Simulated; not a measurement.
# C5H4: ladder of methods at one geometry in Python

How do the methods compare on C5H4, in result and in cost? Aim: a ladder of methods at one geometry, for C5H4, run from a script.

Program: an electronic-structure code through its Python package. The levels of theory stand in the script. These are calculated values, not measurements.

## 1. The structure

Bond lengths: C1–C2 1.462 Å, C2–C3 1.200 Å, C3–C4 1.540 Å, C4–C5 1.200 Å, C1–H6 1.094 Å, C1–H7 1.094 Å, C1–H8 1.094 Å, C5–H9 1.065 Å. Angles: C1–C2–C3 180.0°, C2–C1–H6 110.8°, C2–C1–H7 110.8°, C2–C1–H8 110.8°, H6–C1–H7 108.1°, H6–C1–H8 108.1°, H7–C1–H8 108.1°, C2–C3–C4 180.0°, C3–C4–C5 180.0°, C4–C5–H9 180.0°.

The script holds or builds the structure itself.

## 2. The code

Input file methods_c5h4.py:

```python
from pathlib import Path

import dft as az
import numpy as np

BASIS = "def2-SVP"

molecule = (
    az.Crystal.molecule()
    .atom("C", (-2.1042, -0.2052, 0.015))
    .atom("C", (-0.6491, -0.0633, 0.0046))
    .atom("C", (0.5456, 0.0532, -0.0039))
    .atom("C", (2.0782, 0.2026, -0.0149))
    .atom("C", (3.2725, 0.3191, -0.0234))
    .atom("H", (-2.4897, -0.1881, 1.0389))
    .atom("H", (-2.4065, -1.1505, -0.4457))
    .atom("H", (-2.5788, 0.6097, -0.5398))
    .atom("H", (4.3322, 0.4224, -0.031))
)

base = molecule.calculation().basis(gaussian=BASIS)

print("functional    E (Ha)        dipole (D)   HOMO (eV)  LUMO (eV)")
for name in ["r2scan0", "lda", "cam_b3lyp", "pbe", "revpbe"]:
    rep = base.functional(name).forces().orbitals().run(threads=1, backend="cpu", runs_dir="runs").report
    lines = Path(rep["orbitals_path"]).read_text().splitlines()
    field_of = lambda key: [line.split("=")[1].strip() for line in lines if line.startswith(key)]
    orbitals = [(27.211386 * float(e), s, float(n)) for e, s, n in zip(field_of("Ene="), field_of("Spin="), field_of("Occup="))]
    homo = max(e for e, _, n in orbitals if n > 0.5)
    lumo = min(e for e, _, n in orbitals if n < 0.5)
    dipole = 4.803205 * np.linalg.norm(rep["charge_distribution"]["dipole_moment_e_ang"])
    print(f"{name:10s} {rep['free_energy_ev'] / 27.211386246:14.6f} {dipole:9.3f} {homo:11.3f} {lumo:10.3f}")
```

## 3. The input behind the calls

The engine receives this input (first run):

```yaml
crystal:
  periodic: [false, false, false]
  atoms:
    - { symbol: C, position_ang: [-2.1042, -0.2052, 0.015] }
    - { symbol: C, position_ang: [-0.6491, -0.0633, 0.0046] }
    - { symbol: C, position_ang: [0.5456, 0.0532, -0.0039] }
    - { symbol: C, position_ang: [2.0782, 0.2026, -0.0149] }
    - { symbol: C, position_ang: [3.2725, 0.3191, -0.0234] }
    - { symbol: H, position_ang: [-2.4897, -0.1881, 1.0389] }
    - { symbol: H, position_ang: [-2.4065, -1.1505, -0.4457] }
    - { symbol: H, position_ang: [-2.5788, 0.6097, -0.5398] }
    - { symbol: H, position_ang: [4.3322, 0.4224, -0.031] }
basis:
  gaussian:
    orbitals: def2-SVP
hamiltonian:
  xc: r2scan0
output:
  orbitals: {}
  forces: true
```

## 4. Running it

On the command line:

```console
> python methods_c5h4.py
```

The program printed:

```text
functional    E (Ha)        dipole (D)   HOMO (eV)  LUMO (eV)
r2scan0       -192.497724     1.216      -7.640      0.035
lda           -190.841964     1.328      -6.396     -1.182
cam_b3lyp     -192.532319     1.125      -8.704      1.173
pbe           -192.393866     1.255      -6.252     -0.984
revpbe        -192.603745     1.234      -6.205     -0.916
```

Wall time 13 s (1 thread of Arm Neoverse V2, shared host); peak memory 0.24 GiB.

## 5. Inputs of later runs

The engine's inputs for some of the other runs:

Run 2, against run 1:

```diff
@@ -17 +17 @@
-  xc: r2scan0
+  xc: lda
```

Run 3, against run 1:

```diff
@@ -17 +17 @@
-  xc: r2scan0
+  xc: cam_b3lyp
```

Run 5, against run 1:

```diff
@@ -17 +17 @@
-  xc: r2scan0
+  xc: revpbe
```

Lines on the test bed's own set-up are left out of the output.

## 6. Run by run

From the records of these 5 runs:

```
run  functional  energy (eV)  SCF cycles  CPU time (s)
  1     r2scan0   -5238.1299          17           4.8
  2         lda   -5193.0744          16           1.1
  3   cam_b3lyp   -5239.0713          17             3
  4         pbe   -5235.3038          16           1.8
  5      revpbe   -5241.0149          16           1.8
```

Totals under unlike functionals or potentials can't be compared directly.

The fields below are those of run 1.

## 7. Orbitals and fields

Orbitals, density, ELF and potential are computed afterwards from the orbital file.

Frontier orbitals at r2SCAN0/def2-SVP, with the share of their density that lies nearest to each atom:

```
orbital  energy (eV)                                      lies on
   HOMO        -7.64          C2, C3, C5 about 25 % each; C4 15 %
   LUMO         0.04  C2, C4, C5 about 22 % each; C3 18 %; H9 7 %
```

ELF in a plane through or near 6 of the atoms.

Values, 10 rows by 14 columns:
```
0.00 0.00 0.00 0.00 0.00 0.00 0.00 0.00 0.00 0.00 0.00 0.00 0.00 0.00
0.00 0.00 0.00 0.00 0.00 0.00 0.00 0.00 0.00 0.00 0.00 0.00 0.00 0.00
0.00 0.00 0.00 0.00 0.16 0.02 0.05 0.13 0.01 0.11 0.14 0.01 0.00 0.00
0.00 0.00 0.00 0.03 0.72 0.22 0.42 0.55 0.15 0.53 0.55 0.18 0.02 0.00
0.00 0.00 0.00 0.03 0.71 0.56 0.54 0.74 0.79 0.73 0.56 0.96 0.73 0.00
0.00 0.00 0.00 0.02 0.52 0.42 0.46 0.22 0.94 0.13 0.86 1.00 0.93 0.00
0.00 0.00 0.00 0.09 0.94 0.57 0.64 0.77 0.51 0.76 0.67 0.75 0.35 0.00
0.00 0.00 0.00 0.09 0.96 0.29 0.20 0.37 0.06 0.34 0.41 0.07 0.00 0.00
0.00 0.00 0.00 0.00 0.23 0.02 0.01 0.02 0.00 0.02 0.02 0.00 0.00 0.00
0.00 0.00 0.00 0.00 0.00 0.00 0.00 0.00 0.00 0.00 0.00 0.00 0.00 0.00
```
The map spans 13.9 Å across and 7.1 Å up, centred on the molecule. Atoms in the plane (x, y in Å): C1 (-2.1, 0.0), C2 (-0.7, 0.0), C3 (0.5, 0.0), C4 (2.1, 0.0), C5 (3.3, 0.0), H9 (4.4, 0.0).

log10 of the density (e/Å³) in the same plane.

Values, 10 rows by 14 columns:
```
-4.0 -4.0 -4.0 -4.0 -4.0 -4.0 -4.0 -4.0 -4.0 -4.0 -4.0 -4.0 -4.0 -4.0
-4.0 -4.0 -4.0 -4.0 -3.6 -3.6 -3.8 -3.6 -3.9 -3.7 -3.7 -4.0 -4.0 -4.0
-4.0 -4.0 -4.0 -3.3 -2.3 -2.3 -2.3 -2.2 -2.4 -2.2 -2.3 -2.8 -3.9 -4.0
-4.0 -4.0 -4.0 -2.5 -1.1 -1.1 -1.1 -1.1 -1.3 -1.1 -1.1 -1.7 -2.8 -4.0
-4.0 -4.0 -4.0 -2.1 -0.4 -0.1  0.0  0.0 -0.2  0.0  0.0 -0.4 -1.9 -3.8
-4.0 -4.0 -3.9 -2.1 -0.3  0.4  1.1  0.6  0.1  0.7  1.6  0.2 -1.7 -3.7
-4.0 -4.0 -4.0 -2.1 -0.3 -0.4 -0.4 -0.4 -0.6 -0.4 -0.4 -0.9 -2.2 -4.0
-4.0 -4.0 -4.0 -2.6 -1.2 -1.4 -1.6 -1.5 -1.7 -1.5 -1.6 -2.2 -3.2 -4.0
-4.0 -4.0 -4.0 -3.5 -2.5 -2.6 -2.8 -2.7 -2.9 -2.7 -2.8 -3.3 -4.0 -4.0
-4.0 -4.0 -4.0 -4.0 -3.9 -4.0 -4.0 -4.0 -4.0 -4.0 -4.0 -4.0 -4.0 -4.0
```
The map spans 13.9 Å across and 7.1 Å up, centred on the molecule. Atoms in the plane (x, y in Å): C1 (-2.1, 0.0), C2 (-0.7, 0.0), C3 (0.5, 0.0), C4 (2.1, 0.0), C5 (3.3, 0.0), H9 (4.4, 0.0).

On the surface of density 0.002 e/bohr³ the electrostatic potential runs from -0.82 V near C5 to 1.55 V near H9.

## 8. Summary of results

```
                                          quantity    value
                                     runs compared        5
HOMO-LUMO gap of the mean field (r2SCAN0/def2-SVP)  7.67 eV
```

**Reading.** All 5 runs converged, in 16 to 17 cycles. Caveats:
- The geometry is a force-field or estimated start, not a minimum of this method, and the basis set is short of its limit. A lower total doesn't mark the better method: functionals have no common bound, and MP2 and coupled cluster aren't variational.
- Levels such as HOMO and LUMO are orbital energies: with these approximate functionals they aren't the ionisation energy and electron affinity, and their gap isn't the fundamental gap.
